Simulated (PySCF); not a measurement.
PySCF input:

```python
from pyscf import gto, scf, dft

mol = gto.M(
    atom='''
    O     0.18079969    1.35809733   -0.27389077
    C     0.01481803    0.05795521    0.48622585
    H     0.27730306    1.99334323    0.43466644
    C    -1.30430824   -0.50114073   -0.00064997
    C     1.12259101   -0.83120874   -0.03526909
    H    -1.34571266   -0.63816707   -1.11781867
    H     1.09460006   -0.97005936   -1.15262913
    H    -2.14719011    0.14726524    0.26486815
    H     2.11509679   -0.43242283    0.20406769
    H    -1.49493930   -1.48572808    0.44625857
    H     1.05583988   -1.83264425    0.40987234
    ''',
    basis='def2-tzvpd',
    charge=-1,
    spin=0,
    verbose=4,
)

mf = scf.RHF(mol).density_fit(auxbasis='def2-universal-jkfit')
mf.conv_tol = 1e-9
mf.max_cycle = 100
mf.max_memory = 1500
mf.kernel()
if not mf.converged:
    mf = mf.newton()
    mf.kernel(mf.make_rdm1())
mf.analyze()
```

**Question.** Predict the final energy.

**Answer.** -192.51048 Eh (HF/def2-TZVPD).

It need not be the lowest isomer of its formula. Whether it binds its extra electron was not tested at this geometry.
